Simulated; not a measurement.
## One elementary step

Start structure (C6H13, doublet), relaxed at PBE0-D4/def2-TZVP:

```json
{"atom": "C1", "x (Å)": "-0.8585", "y (Å)": "1.5237", "z (Å)": "-1.0271"}
{"atom": "C2", "x (Å)": "-1.0037", "y (Å)": "0.2061", "z (Å)": "-0.9252"}
{"atom": "C3", "x (Å)": "-2.1186", "y (Å)": "-0.4152", "z (Å)": "-0.1464"}
{"atom": "C4", "x (Å)": "-0.0596", "y (Å)": "-0.7528", "z (Å)": "-1.5762"}
{"atom": "C5", "x (Å)": "1.1066", "y (Å)": "-0.3306", "z (Å)": "1.9974"}
{"atom": "C6", "x (Å)": "2.2153", "y (Å)": "0.2360", "z (Å)": "1.2007"}
{"atom": "H7", "x (Å)": "-1.5485", "y (Å)": "2.2083", "z (Å)": "-0.5460"}
{"atom": "H8", "x (Å)": "-0.0476", "y (Å)": "1.9609", "z (Å)": "-1.5997"}
{"atom": "H9", "x (Å)": "-1.7221", "y (Å)": "-1.0673", "z (Å)": "0.6388"}
{"atom": "H10", "x (Å)": "-2.7383", "y (Å)": "-1.0455", "z (Å)": "-0.7930"}
{"atom": "H11", "x (Å)": "-2.7590", "y (Å)": "0.3364", "z (Å)": "0.3169"}
{"atom": "H12", "x (Å)": "0.7206", "y (Å)": "-0.2378", "z (Å)": "-2.1378"}
{"atom": "H13", "x (Å)": "-0.5941", "y (Å)": "-1.4212", "z (Å)": "-2.2594"}
{"atom": "H14", "x (Å)": "0.4174", "y (Å)": "-1.3883", "z (Å)": "-0.8224"}
{"atom": "H15", "x (Å)": "0.1581", "y (Å)": "0.1858", "z (Å)": "2.0672"}
{"atom": "H16", "x (Å)": "1.2635", "y (Å)": "-1.1888", "z (Å)": "2.6390"}
{"atom": "H17", "x (Å)": "2.8715", "y (Å)": "-0.5427", "z (Å)": "0.8009"}
{"atom": "H18", "x (Å)": "1.8415", "y (Å)": "0.8357", "z (Å)": "0.3678"}
{"atom": "H19", "x (Å)": "2.8559", "y (Å)": "0.8971", "z (Å)": "1.8047"}
```

The step: C₂H₅ ([CH2][CH3]) + C₄H₈ (C=C(C)C) → C₆H₁₃ ([CH3][CH2][CH2][C]([CH3])[CH3]); bonds formed: C1–C5. Computed with an electronic-structure code (basis: def2-TZVPP and def2-QZVPP); correlated methods freeze the cores; orbitals are unrestricted. Extrapolation: Hartree–Fock as exp(−7.88 √X), correlation as X^−2.97. Energies below are by CCSD(T) at an estimated basis limit (MP2 extrapolated from triple and quadruple zeta, plus CCSD(T) − MP2 in triple zeta).

**Question.** What are the electronic barrier and the energy of the step, from the start structure to the end structure? (An estimate is asked for; the value comes from the calculation.)

**Answer.** Computed: Barrier 0.347 eV; step energy -0.996 eV (downhill); reverse barrier, their difference, 1.343 eV. Barrier and step energy count from the start structure, the reverse barrier from the end structure.

The saddle point: One imaginary mode of 394i cm⁻¹.
| pair | start (Å) | saddle (Å) | end (Å) |
| --- | --- | --- | --- |
| C1–C5 | 4.06 | 2.33 | 1.54 |

Zero-point energy (harmonic, PBE0-D4): ZPE is 4.574 eV at the start and 4.614 eV at the saddle, so the barrier goes from 0.347 to 0.387 eV.

T1 diagnostic: at most 0.024. ⟨S²⟩ of the unrestricted Hartree–Fock references: 0.76 to 0.97 (a pure state has 0.75). The unrestricted reference is spin-contaminated, which hurts MP2 most.

Labels in which every atom is bracketed show which atoms are joined, not bond orders.

For scale, one of the runs: CCSD(T)/def2-TZVPP, 368 basis functions (an equivalent command: `dft run in.yaml --threads 2 --backend cuda`). The run took 3.7 min on 2 CPU threads and a share of one NVIDIA H100 (shared host), with 2.3 GiB of host memory at its peak.
